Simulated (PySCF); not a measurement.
Choosing a molecule for a target property.

Species are written as SMILES; each is one conformer at its optimised geometry, gas phase, non-relativistic unless stated; the electronic structure was computed with PySCF and density fitting.

Dipoles, sizes and rotational constants follow the conformer. The torsions of the flexible species, by atom-mapped SMILES:
- `[NH2:1][NH2:2]`: H–N1–N2–H 159°, H–N1–N2–H -81°
- `[CH3:1][C@@H:2]([OH:3])[c:4]1[cH:5][cH:6][c:7](=[O:8])[o:9][cH:10]1`: C1–C2–C4–C5 -76°, H–O3–C2–C1 -179°
- `[CH3:1][C:2](=[S:3])[c:4]1[cH:5][cH+:6]1`: C1–C2–C4–C5 -83°
- `[N:1]#[C:2][C:3]#[C:4]/[CH:5]=[CH:6]\[C:7](=[O:8])[OH:9]`: C5–C6–C7–O8 0°, H–O9–C7–C6 180°
- `[CH3:1][Si:2]([CH3:3])([Cl:4])[Si:5]([Cl:6])([Cl:7])[Cl:8]`: C1–Si2–Si5–Cl6 180°
- `[O:1]=[C:2]([F:3])[c:4]1[cH:5][cH:6][cH:7][s:8]1`: O1–C2–C4–C5 180°
- `[CH3:1][CH2:2]/[CH:3]=[P:4]\[n:5]1[cH:6][cH:7][cH:8][cH:9]1`: C1–C2–C3–P4 -135°, C3–P4–N5–C6 133°

(1) Wanted: smallest rotational constant below 0.7 GHz (GFN2-xTB) and HOMO energy below -8.3 eV (PBE0/pcSseg-1), at GFN2-xTB geometries. Which candidate meets both?
A. `N#CC#C/C=C\C(=O)O` (C6H3NO2)
B. `C[C@@H](O)c1ccc(=O)oc1` (C7H8O3)
C. `O=C(F)c1cccs1` (C5H3FOS)
D. `C[Si](C)(Cl)[Si](Cl)(Cl)Cl` (C2H6Cl4Si2)
E. `CC(=S)c1c[cH+]1` ([C5H5S]+)
F. `NN` (N2H4)

(2) Wanted: HOMO–LUMO gap between 4.8 eV and 7 eV (PBE0/pcSseg-1) and dipole moment below 4.4 D (PBE0/pcSseg-1), at GFN2-xTB geometries. Which candidate meets both?
A. `NN` (N2H4)
B. `CC/C=P\n1cccc1` (C7H10NP)
C. `N#CC#C/C=C\C(=O)O` (C6H3NO2)
D. `C[C@@H](O)c1ccc(=O)oc1` (C7H8O3)
E. `O=C(F)c1cccs1` (C5H3FOS)

## Answers

(1) D. Computed values:
```
                                species  smallest rotational constant  HOMO energy
C[Si](C)(Cl)[Si](Cl)(Cl)Cl (C2H6Cl4Si2)                     0.504 GHz     -8.40 eV
            N#CC#C/C=C\C(=O)O (C6H3NO2)                     0.658 GHz     -8.12 eV
        C[C@@H](O)c1ccc(=O)oc1 (C7H8O3)                     0.717 GHz     -6.99 eV
                O=C(F)c1cccs1 (C5H3FOS)                     1.020 GHz     -7.83 eV
             CC(=S)c1c[cH+]1 ([C5H5S]+)                     1.849 GHz    -12.42 eV
                              NN (N2H4)                    24.241 GHz     -6.82 eV
```

(2) D. Computed values:
| species | HOMO–LUMO gap | dipole moment |
| --- | --- | --- |
| CC/C=P\n1cccc1 (C7H10NP) | 4.66 eV | 1.92 D |
| N#CC#C/C=C\C(=O)O (C6H3NO2) | 5.01 eV | 5.66 D |
| C[C@@H](O)c1ccc(=O)oc1 (C7H8O3) | 5.15 eV | 4.23 D |
| O=C(F)c1cccs1 (C5H3FOS) | 5.61 eV | 4.49 D |
| NN (N2H4) | 8.26 eV | 2.26 D |

Time and hardware: 7 timed runs behind this (PBE0/pcSseg-1 NMR shielding; inputs of 6 to 19 atoms) took 2.7 to 96 s of wall time each (median 30 s), on one thread of AMD EPYC or Arm Neoverse V1 (where recorded). Some hosts were shared, so the times are rough.
